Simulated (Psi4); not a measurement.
# HNO3 (SMILES O=NOO) at wB97M-V/6-311+G(d,p), part 2 of 2

Psi4 1.11. The steps go on from the part before.

**3. The doublet cation**

Contents of input.inp:

```
memory 2200 mb

molecule mol {
  1 2
  O      0.136350    -0.835310     0.979060
  N     -0.871770    -0.628300     0.400790
  O     -0.775090     0.288530    -0.589000
  O      0.508600     0.826880    -0.747550
  H      1.001920     0.348200    -0.043280
  units angstrom
  symmetry c1
}

set basis 6-311+G**
set reference uks
set puream true
set e_convergence 1e-09
set d_convergence 1e-08
set scf_type pk
set dft_radial_points 99
set dft_spherical_points 590
set maxiter 100

energy("wb97m-v")
print_variables()
```

Started as:

```
$ psi4 -i input.inp -o input.out -n 1
```

input.out:

```text
Psi4 1.11 release

   => Loading Basis Set <=

    Name: 6-311+G**
    Role: ORBITAL
    Keyword: BASIS

         ---------------------------------------------------------
                                   SCF
                              UKS Reference
                        1 Threads,   2098 MiB Core
         ---------------------------------------------------------

  ==> Geometry <==

    Molecular point group: c1
    Full point group: C1

    Geometry (in Angstrom), charge = 1, multiplicity = 2:

       Center              X                  Y                   Z               Mass
    ------------   -----------------  -----------------  -----------------  -----------------
         O            0.347146768583    -0.772336896568     0.981430777686    15.994914619570
         N           -0.660973231417    -0.565326896568     0.403160777686    14.003074004430
         O           -0.564293231417     0.351503103432    -0.586629222314    15.994914619570
         O            0.719396768583     0.889853103432    -0.745179222314    15.994914619570
         H            1.212716768583     0.411173103432    -0.040909222314     1.007825032230

  Running in c1 symmetry.

  Rotational constants: A =      0.74071  B =      0.27618  C =      0.20117 [cm^-1]
  Rotational constants: A =  22206.02937  B =   8279.65301  C =   6030.96941 [MHz]
  Nuclear repulsion =  124.505206358298807

  Charge       = 1
  Multiplicity = 2
  Electrons    = 31
  Nalpha       = 16
  Nbeta        = 15

  ==> Algorithm <==

  SCF Algorithm Type is PK.
  DIIS enabled.
  MOM disabled.
  Fractional occupation disabled.
  Guess Type is SAD.
  Energy threshold   = 1.00e-09
  Density threshold  = 1.00e-08
  Integral threshold = 1.00e-12

  ==> Primary Basis <==

  Basis Set: 6-311+G**
    Blend: 6-311+G**
    Number of shells: 44
    Number of basis functions: 94
    Number of Cartesian functions: 98
    Spherical Harmonics?: true
    Max angular momentum: 2

  ==> DFT Potential <==

   => LibXC <=

    Version 7.1.2

   => Composite Functional: WB97M-V <=

    wB97M-V Hyb-GGA Exchange-Correlation Functional

    Deriv               =              1
    GGA                 =           TRUE
    Meta                =           TRUE

    Exchange Hybrid     =           TRUE
    MP2 Hybrid          =          FALSE

   => Exchange-Correlation Functionals <=

    1.0000   wB97M-V exchange-correlation functional

   => Exact (HF) Exchange <=

    0.8500            HF,LR [omega = 0.3000]
    0.1500               HF

   => LibXC Density Thresholds  <==

    XC_HYB_MGGA_XC_WB97M_V:  1.00E-13

   => VV10 Non-Local Parameters <=

    VV10 B              =     6.0000E+00
    VV10 C              =     1.0000E-02

   => Molecular Quadrature <=

    Radial Scheme          =       TREUTLER
    Pruning Scheme         =           NONE
    Nuclear Scheme         =       TREUTLER

    Blocking Scheme        =         OCTREE
    BS radius alpha        =              1
    Pruning alpha          =              1
    Radial Points          =             99
    Spherical Points       =            590
    Total Points           =         283274
    Total Blocks           =           2114
    Max Points             =            256
    Max Functions          =             94
    Weights Tolerance      =       1.00E-15

  ==> Integral Setup <==

  Using in-core PK algorithm.
   Calculation information:
      Number of atoms:                   5
      Number of AO shells:              44
      Number of primitives:             82
      Number of atomic orbitals:        98
      Number of basis functions:        94

      Integral cutoff                 1.00e-12
      Number of threads:                 1

  Performing in-core PK
  Using 29911035 doubles for integral storage.
  We computed 464197 shell quartets total.
  Whereas there are 490545 unique shell quartets.

  Computing range-separated integrals for PK
  We computed 464197 wK shell quartets total.
  Whereas there are 490545 wK unique shell quartets.

  ==> DiskJK: Disk-Based J/K Matrices <==

    J tasked:                  Yes
    K tasked:                  Yes
    wK tasked:                 Yes
    Omega:               3.000E-01
    Memory [MiB]:              595
    Schwarz Cutoff:          1E-12

  Cached 50.0% of DFT collocation blocks in 0.804 [GiB].

  Minimum eigenvalue in the overlap matrix is 7.9455832068E-04.
  Reciprocal condition number of the overlap matrix is 1.0065965333E-04.
    Using symmetric orthogonalization.

  ==> Pre-Iterations <==

  SCF Guess: Superposition of Atomic Densities via on-the-fly atomic UHF (no occupation information).

   -------------------------
    Irrep   Nso     Nmo
   -------------------------
     A         94      94
   -------------------------
    Total      94      94
   -------------------------

  ==> Iterations <==

                        Total Energy        Delta E     RMS |[F,P]|

   @UKS iter SAD:  -280.28382892888305   -2.80284e+02   0.00000e+00
   @UKS iter   1:  -280.22511372352557    5.87152e-02   6.73559e-03 DIIS/ADIIS
   @UKS iter   2:  -280.03903229172249    1.86081e-01   1.07350e-02 DIIS/ADIIS
   @UKS iter   3:  -280.39283214959335   -3.53800e-01   9.97476e-04 DIIS/ADIIS
   @UKS iter   4:  -280.39629663263332   -3.46448e-03   4.46028e-04 DIIS/ADIIS
   @UKS iter   5:  -280.39712310795500   -8.26475e-04   2.76051e-04 DIIS/ADIIS
   @UKS iter   6:  -280.39757916890539   -4.56061e-04   1.23726e-04 DIIS/ADIIS
   @UKS iter   7:  -280.39783804020891   -2.58871e-04   7.79798e-05 DIIS
   @UKS iter   8:  -280.39795505425616   -1.17014e-04   5.00235e-05 DIIS
   @UKS iter   9:  -280.39802206478834   -6.70105e-05   2.40621e-05 DIIS
   @UKS iter  10:  -280.39803695875139   -1.48940e-05   1.01622e-05 DIIS
   @UKS iter  11:  -280.39804098727154   -4.02852e-06   4.47374e-06 DIIS
   @UKS iter  12:  -280.39804211258041   -1.12531e-06   2.94440e-06 DIIS
   @UKS iter  13:  -280.39804281882516   -7.06245e-07   1.63348e-06 DIIS
   @UKS iter  14:  -280.39804304158366   -2.22759e-07   6.37592e-07 DIIS
   @UKS iter  15:  -280.39804306530618   -2.37225e-08   2.97221e-07 DIIS
   @UKS iter  16:  -280.39804306644561   -1.13943e-09   1.70471e-07 DIIS
   @UKS iter  17:  -280.39804306667861   -2.33001e-10   6.31969e-08 DIIS
   @UKS iter  18:  -280.39804306675086   -7.22480e-11   2.46251e-08 DIIS
   @UKS iter  19:  -280.39804306676143   -1.05729e-11   1.96831e-08 DIIS
   @UKS iter  20:  -280.39804306676683   -5.40012e-12   1.01622e-08 DIIS
   @UKS iter  21:  -280.39804306676939   -2.55795e-12   6.90200e-09 DIIS
  Energy and wave function converged.

  ==> Post-Iterations <==

   Electrons on quadrature grid:
      Nalpha   =   16.0000000140 ; deviation = 1.402e-08
      Nbeta    =   15.0000000389 ; deviation = 3.888e-08
      Ntotal   =   31.0000000529 ; deviation = 5.289e-08

   @Spin Contamination Metric:   1.095080474E-02
   @S^2 Expected:                7.500000000E-01
   @S^2 Observed:                7.609508047E-01
   @S   Expected:                5.000000000E-01
   @S   Observed:                5.000000000E-01

    Orbital Energies [Eh]
    ---------------------

    Alpha Occupied:

       1A    -19.854293     2A    -19.844756     3A    -19.734261
       4A    -15.091104     5A     -1.788296     6A     -1.642127
       7A     -1.436335     8A     -1.168529     9A     -1.095043
      10A     -1.021004    11A     -1.015540    12A     -0.881030
      13A     -0.871669    14A     -0.855038    15A     -0.809351
      16A     -0.720052

    Alpha Virtual:

      17A     -0.353389    18A     -0.213462    19A     -0.134653
      20A     -0.096740    21A     -0.076187    22A     -0.071059
      23A     -0.058546    24A     -0.029301    25A      0.015587
      26A      0.020612    27A      0.021264    28A      0.032379
      29A      0.037627    30A      0.095002    31A      0.117496
      32A      0.117742    33A      0.126472    34A      0.141833
      35A      0.164345    36A      0.205918    37A      0.239153
      38A      0.334229    39A      0.525839    40A      0.528544
      41A      0.588015    42A      0.685600    43A      0.777770
      44A      0.783614    45A      0.802122    46A      0.816865
      47A      0.843726    48A      0.895395    49A      0.897445
      50A      0.920692    51A      1.006088    52A      1.138888
      53A      1.177578    54A      1.285309    55A      1.366153
      56A      1.491275    57A      1.518461    58A      1.533467
      59A      1.594394    60A      1.819022    61A      1.916700
      62A      2.143410    63A      2.245286    64A      2.302553
      65A      2.406009    66A      2.430668    67A      2.440527
      68A      2.652575    69A      2.751783    70A      2.862018
      71A      2.910571    72A      2.920873    73A      3.031384
      74A      3.073726    75A      3.237447    76A      3.359194
      77A      3.471326    78A      3.546460    79A      3.632753
      80A      3.855491    81A      4.170615    82A      4.609001
      83A      4.667332    84A      4.690591    85A      4.762434
      86A      4.801410    87A      5.104661    88A      5.222096
      89A      5.473615    90A      5.847474    91A     35.424526
      92A     49.949902    93A     50.011850    94A     50.034033

    Beta Occupied:

       1A    -19.841225     2A    -19.836249     3A    -19.733968
       4A    -15.083981     5A     -1.768060     6A     -1.626783
       7A     -1.425006     8A     -1.141804     9A     -1.059593
      10A     -1.000978    11A     -0.975440    12A     -0.864590
      13A     -0.862404    14A     -0.840472    15A     -0.719251

    Beta Virtual:

      16A     -0.468512    17A     -0.335137    18A     -0.204713
      19A     -0.125111    20A     -0.084622    21A     -0.070760
      22A     -0.069742    23A     -0.053516    24A     -0.026991
      25A      0.016348    26A      0.021227    27A      0.025326
      28A      0.033127    29A      0.040210    30A      0.097263
      31A      0.117972    32A      0.120042    33A      0.137740
      34A      0.146926    35A      0.165713    36A      0.207111
      37A      0.243000    38A      0.337451    39A      0.529489
      40A      0.539139    41A      0.591036    42A      0.699632
      43A      0.785152    44A      0.788724    45A      0.804831
      46A      0.819989    47A      0.854927    48A      0.897246
      49A      0.905034    50A      0.930998    51A      1.013643
      52A      1.140371    53A      1.191512    54A      1.292242
      55A      1.371773    56A      1.501413    57A      1.526860
      58A      1.555602    59A      1.619866    60A      1.823974
      61A      1.930538    62A      2.158550    63A      2.246504
      64A      2.315937    65A      2.414053    66A      2.453974
      67A      2.490206    68A      2.691594    69A      2.766948
      70A      2.865576    71A      2.915198    72A      2.939337
      73A      3.044312    74A      3.089417    75A      3.263982
      76A      3.381138    77A      3.475181    78A      3.558664
      79A      3.636377    80A      3.884075    81A      4.188785
      82A      4.613183    83A      4.666176    84A      4.713960
      85A      4.803191    86A      4.847288    87A      5.120251
      88A      5.226172    89A      5.485727    90A      5.863544
      91A     35.432217    92A     49.953358    93A     50.021562
      94A     50.036564

    Final Occupation by Irrep:
              A
    DOCC [    15 ]
    SOCC [     1 ]
    NA   [    16 ]
    NB   [    15 ]

  @UKS Final Energy:  -280.39804306676939

   => Energetics <=

    Nuclear Repulsion Energy =            124.5052063582988069
    One-Electron Energy =                -620.3412356264283289
    Two-Electron Energy =                 238.9719088125428073
    DFT Exchange-Correlation Energy =     -23.6613419503236670
    Empirical Dispersion Energy =           0.0000000000000000
    VV10 Nonlocal Energy =                  0.1274193391410113
    Total Energy =                       -280.3980430667694463

  UHF NO Occupations:
  HONO-2 :   14  A 1.9984827
  HONO-1 :   15  A 1.9965392
  HONO-0 :   16  A 1.0000000
  LUNO+0 :   17  A 0.0034608
  LUNO+1 :   18  A 0.0015173
  LUNO+2 :   19  A 0.0002246
  LUNO+3 :   20  A 0.0001313

Computation Completed

Properties will be evaluated at   0.000000,   0.000000,   0.000000 [a0]

Properties computed using the SCF density matrix

 Multipole Moments:

 ------------------------------------------------------------------------------------
     Multipole            Electronic (a.u.)      Nuclear  (a.u.)        Total (a.u.)
 ------------------------------------------------------------------------------------

 L = 1.  Multiply by 2.5417464519 to convert [e a0] to [Debye]
 Dipole X            :         -0.9425349            1.1412181            0.1986832
 Dipole Y            :         -0.9001627            0.3893579           -0.5108049
 Dipole Z            :          0.6797958           -0.0412057            0.6385901
 Magnitude           :                                                    0.8415426

 ------------------------------------------------------------------------------------

	total time  =        137 seconds =       2.28 minutes

  Variable Map:
  ----------------------------------------------------------------------------
  "CURRENT ENERGY"              =>    -280.398043066769
  "CURRENT REFERENCE ENERGY"    =>    -280.398043066769
  "DD SOLVATION ENERGY"         =>       0.000000000000
  "DFT FUNCTIONAL TOTAL ENERGY" =>    -280.398043066769
  "DFT TOTAL ENERGY"            =>    -280.398043066769
  "DFT VV10 ENERGY"             =>       0.127419339141
  "DFT XC ENERGY"               =>     -23.661341950324
  "GRID ELECTRONS ALPHA"        =>      16.000000014015
  "GRID ELECTRONS BETA"         =>      15.000000038878
  "GRID ELECTRONS TOTAL"        =>      31.000000052893
  "NUCLEAR REPULSION ENERGY"    =>     124.505206358299
  "ONE-ELECTRON ENERGY"         =>    -620.341235626428
  "PCM POLARIZATION ENERGY"     =>       0.000000000000
  "PE ENERGY"                   =>       0.000000000000
  "SCF ITERATION ENERGY"        =>    -280.398043066769
  "SCF ITERATIONS"              =>      21.000000000000
  "SCF TOTAL ENERGY"            =>    -280.398043066769
  "TWO-ELECTRON ENERGY"         =>     238.971908812543
  "XC GRID RADIAL POINTS"       =>      99.000000000000
  "XC GRID SPHERICAL POINTS"    =>     590.000000000000
  "XC GRID TOTAL POINTS"        =>  283274.000000000000

  Array Variable Map:
  ----------------------------------------------------------------------------
  "CURRENT DIPOLE"              =>       0.198683170675 ... 0.638590117753 1 by 3
  "SCF DIPOLE"                  =>       0.198683170675 ... 0.638590117753 1 by 3
  "SCF TOTAL ENERGIES"          =>    -280.283828928883 ... -280.398043066769 1 by 22

    Psi4 run time: 0:02:17.86
```

It took 2.3 min on 1 thread of Intel Xeon 6975P-C (Granite Rapids), shared host; peak memory 1.3 GiB.

**4. Summary of results**

What follows sums up all 2 parts.

Level: wB97M-V/6-311+G**.

```
                                          quantity          value
                        singlet HNO3: total energy  -280.85107 Eh
                       singlet HNO3: dipole moment         1.01 D
                         singlet HNO3: HOMO energy      -11.65 eV
                         singlet HNO3: LUMO energy       -0.36 eV
                       singlet HNO3: HOMO–LUMO gap       11.29 eV
                      doublet cation: total energy  -280.39804 Eh
doublet cation: HOMO energy (highest over α and β)      -19.57 eV
 doublet cation: LUMO energy (lowest over α and β)      -12.75 eV
                              doublet cation: ⟨S²⟩          0.761
vertical ionisation energy (to the doublet cation)      12.328 eV
```

**Reading.** Removing an electron at fixed nuclei costs 12.33 eV (284 kcal/mol). −ε(HOMO) before ionisation, 11.65 eV, is 0.68 eV below this ionisation energy.
